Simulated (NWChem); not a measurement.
**Correlation energy of acetic acid (C$_{2}$H$_{4}$O$_{2}$)**

```
C
O 1 1.2018
O 1 1.3428 2 122.42
H 3 0.9696 1 106.19 2 0.00
C 1 1.4994 2 125.86 3 180.00
H 5 1.0951 1 109.63 2 0.00
H 5 1.0998 6 110.17 1 -121.00
H 5 1.0998 6 110.17 7 -117.99
```
Charge 0, spin multiplicity 1.

All runs are NWChem calculations. Structure: optimised with PBE0/def2-SVP, a minimum by its harmonic frequencies. It is one conformer; others weren't searched.

Basis set: cc-pVDZ. Each correlation energy counts from its own Hartree-Fock reference.

The correlated methods keep 4 core orbitals frozen. Coupled-cluster values serve here as a point of comparison, not as the truth.

### Question
One of these methods gave a correlation energy of -664.1 mHa. Which?
A. CCSD
B. CCSD+T(CCSD)
C. CR-CCSD[T]
D. RI-MP2

### Answer
A, CCSD. The others give -685.3 (CCSD+T(CCSD)), -638.3 (RI-MP2), -679.9 (CR-CCSD[T]).
